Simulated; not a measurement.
input.yaml

```yaml
crystal:
  periodic: [false, false, false]
  atoms:
    - { symbol: B, position_ang: [0.0, 0.0, 0.0] }
    - { symbol: H, position_ang: [0.869, 0.0, 1.0849] }
    - { symbol: H, position_ang: [1.374, 0.0, 0.2102] }
    - { symbol: C, position_ang: [-1.3856, 0.0, -0.8] }
    - { symbol: H, position_ang: [-1.9458, -0.9305, -0.5708] }
    - { symbol: H, position_ang: [-1.9898, 0.8797, -0.4946] }
    - { symbol: H, position_ang: [-1.1839, 0.0508, -1.8903] }
basis:
  gaussian: { orbitals: def2-SVP }
hamiltonian:
  xc: pbe0
relax:
  f_tol: 0.15
  max_steps: 25
  restrain:
    - { distance: [1, 2], at: 0.66, k: 30.0 }
    - { distance: [0, 1], at: 2.39, k: 30.0 }
    - { distance: [0, 2], at: 2.39, k: 30.0 }
```

Launched with:

```bash
$ dft run input.yaml --threads 1 --pin off --max-ram 2048MiB --backend cpu --events-out ev --progress --plain --runs-dir out
```

Hardware: 1 thread of Arm Neoverse V1, with other jobs on the host.

Q: Roughly how long does this run take, and how much memory?

A: 25 s, with a peak of 0.1 GiB, for 21 ionic steps.
